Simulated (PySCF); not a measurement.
C4H9Cl.
Numbering: `[CH3:1][CH2:2][C@H:3]([CH3:4])[Cl:5]` (hydrogens: H6, H7, H8 on C1; H9, H10 on C2; H11 on C3; H12, H13, H14 on C4)

The same species was optimised twice, with GFN2-xTB and with PBE0-D3(BJ)/def2-SVP (PySCF), and the same property calculations (PySCF, gas phase) were run on both structures.

```
     coordinate  GFN2-xTB  PBE0-D3(BJ)/def2-SVP  change
      C1–H7 (Å)     1.088                 1.102  +0.014
     C4–H12 (Å)     1.088                 1.102  +0.014
     C3–Cl5 (Å)     1.798                 1.811  +0.013
     C4–H13 (Å)     1.088                 1.100  +0.012
      C1–H6 (Å)     1.087                 1.100  +0.013
      C1–H8 (Å)     1.087                 1.100  +0.013
     C2–H10 (Å)     1.092                 1.103  +0.011
      C2–H9 (Å)     1.093                 1.105  +0.012
     C4–H14 (Å)     1.087                 1.099  +0.012
     C3–H11 (Å)     1.093                 1.102  +0.009
      C1–C2 (Å)     1.524                 1.518  -0.006
      C3–C4 (Å)     1.519                 1.513  -0.006
      C2–C3 (Å)     1.524                 1.519  -0.005
   C1–C2–C3 (°)     112.8                 114.7    +1.9
  H9–C2–H10 (°)     108.0                 106.3    -1.7
   C3–C2–H9 (°)     107.8                 106.8    -1.0
 Cl5–C3–H11 (°)     105.3                 104.4    -0.9
   C2–C1–H6 (°)     110.2                 111.1    +0.9
   H6–C1–H7 (°)     108.5                 107.7    -0.8
   C2–C3–C4 (°)     112.7                 113.5    +0.8
   H7–C1–H8 (°)     108.5                 107.7    -0.8
C1–C2–C3–C4 (°)      -176                  -176       0
```

Rotational constants: A = 4649, B = 3185, C = 2052 MHz (GFN2-xTB) against A = 4605, B = 3151, C = 2025 MHz (PBE0-D3(BJ)/def2-SVP). Point groups within 0.08 Å: C1 and C1.

On the GFN2-xTB structure: isotropic polarisability (au) 65.0 [B3LYP/def2-SVPD]; HOMO (eV) -8.06 [B3LYP/def2-SVPD]; LUMO (eV) 0.43 [B3LYP/def2-SVPD]; dipole (D) 2.15 [B3LYP/def2-SVPD]; HOMO (eV) -8.28 [PBE0/pcSseg-1]; LUMO (eV) 1.07 [PBE0/pcSseg-1]; dipole (D) 2.17 [PBE0/pcSseg-1]; GIAO shielding of C1 (ppm) 172.0 [PBE0/pcSseg-1]; GIAO shielding of C2 (ppm) 148.9 [PBE0/pcSseg-1]; GIAO shielding of C3 (ppm) 120.6 [PBE0/pcSseg-1]; GIAO shielding of C4 (ppm) 157.8 [PBE0/pcSseg-1]; GIAO shielding of Cl5 (ppm) 787.9 [PBE0/pcSseg-1]; C1s of C1 (eV) 290.58 [delta-SCF UKS SCAN, pcX-2 on the ionised atom, pcseg-1 elsewhere, spin-free X2C]; C1s of C2 (eV) 290.86 [delta-SCF UKS SCAN, pcX-2 on the ionised atom, pcseg-1 elsewhere, spin-free X2C]; C1s of C3 (eV) 292.14 [delta-SCF UKS SCAN, pcX-2 on the ionised atom, pcseg-1 elsewhere, spin-free X2C]; C1s of C4 (eV) 290.88 [delta-SCF UKS SCAN, pcX-2 on the ionised atom, pcseg-1 elsewhere, spin-free X2C]; Cl1s of Cl5 (eV) 2828.13 [delta-SCF UKS SCAN, pcX-2 on the ionised atom, pcseg-1 elsewhere, spin-free X2C]; Cl2p of Cl5 (eV) 206.10 [delta-SCF UKS SCAN, pcX-2 on the ionised atom, pcseg-1 elsewhere, spin-free X2C].

Question: What do these properties become on the PBE0-D3(BJ)/def2-SVP structure?

Answer: 
```
                                    property                                                                            level  on GFN2-xTB  on PBE0-D3(BJ)/def2-SVP  change
               isotropic polarisability (au)                                                                  B3LYP/def2-SVPD         65.0                     66.0    +1.0
                                   HOMO (eV)                                                                  B3LYP/def2-SVPD        -8.06                    -8.06    0.00
                                   LUMO (eV)                                                                  B3LYP/def2-SVPD         0.43                     0.39   -0.04
                                  dipole (D)                                                                  B3LYP/def2-SVPD         2.15                     2.20   +0.05
energy, GFN2-xTB geometry as zero (kcal/mol)                                                                  B3LYP/def2-SVPD          0.0                     -0.8    -0.8
                                   HOMO (eV)                                                                    PBE0/pcSseg-1        -8.28                    -8.27   +0.01
                                   LUMO (eV)                                                                    PBE0/pcSseg-1         1.07                     0.99   -0.08
                                  dipole (D)                                                                    PBE0/pcSseg-1         2.17                     2.22   +0.05
energy, GFN2-xTB geometry as zero (kcal/mol)                                                                    PBE0/pcSseg-1          0.0                     -0.5    -0.5
                  GIAO shielding of C1 (ppm)                                                                    PBE0/pcSseg-1        172.0                    170.4    -1.6
                  GIAO shielding of C2 (ppm)                                                                    PBE0/pcSseg-1        148.9                    148.1    -0.8
                  GIAO shielding of C3 (ppm)                                                                    PBE0/pcSseg-1        120.6                    118.9    -1.7
                  GIAO shielding of C4 (ppm)                                                                    PBE0/pcSseg-1        157.8                    156.2    -1.6
                 GIAO shielding of Cl5 (ppm)                                                                    PBE0/pcSseg-1        787.9                    784.7    -3.2
                              C1s of C1 (eV)  delta-SCF UKS SCAN, pcX-2 on the ionised atom, pcseg-1 elsewhere, spin-free X2C       290.58                   290.70   +0.12
                              C1s of C2 (eV)  delta-SCF UKS SCAN, pcX-2 on the ionised atom, pcseg-1 elsewhere, spin-free X2C       290.86                   290.94   +0.08
                              C1s of C3 (eV)  delta-SCF UKS SCAN, pcX-2 on the ionised atom, pcseg-1 elsewhere, spin-free X2C       292.14                   292.18   +0.04
                              C1s of C4 (eV)  delta-SCF UKS SCAN, pcX-2 on the ionised atom, pcseg-1 elsewhere, spin-free X2C       290.88                   290.98   +0.10
                            Cl1s of Cl5 (eV)  delta-SCF UKS SCAN, pcX-2 on the ionised atom, pcseg-1 elsewhere, spin-free X2C      2828.13                  2828.09   -0.04
                            Cl2p of Cl5 (eV)  delta-SCF UKS SCAN, pcX-2 on the ionised atom, pcseg-1 elsewhere, spin-free X2C       206.10                   206.06   -0.04
```

The heavy atoms differ by 0.017 Å rms after alignment. Among all bonds C1–H6, C1–H7, C1–H8, C3–Cl5 and C4–H12 change most and about equally (+0.013 to +0.014 Å). Changes are differences of the printed values. Neither structure is proved a minimum here.

Conformer computed: `[CH3:1][CH2:2][C@H:3]([CH3:4])[Cl:5]`: C1–C2–C3–C4 -176°.

Timing: 7 timed runs behind this (inputs of 14 atoms) took 9.9 to 98 s of wall time each (median 19 s), on one thread (processor not recorded). Of these: PBE0/pcSseg-1 NMR shielding (2 runs), 9.9 to 11 s each; PBE0-D3(BJ)/def2-SVP geometry optimisation, 19 s; TDDFT B3LYP/def2-SVPD (2 runs), 18 to 98 s each. This isn't a like-for-like benchmark.
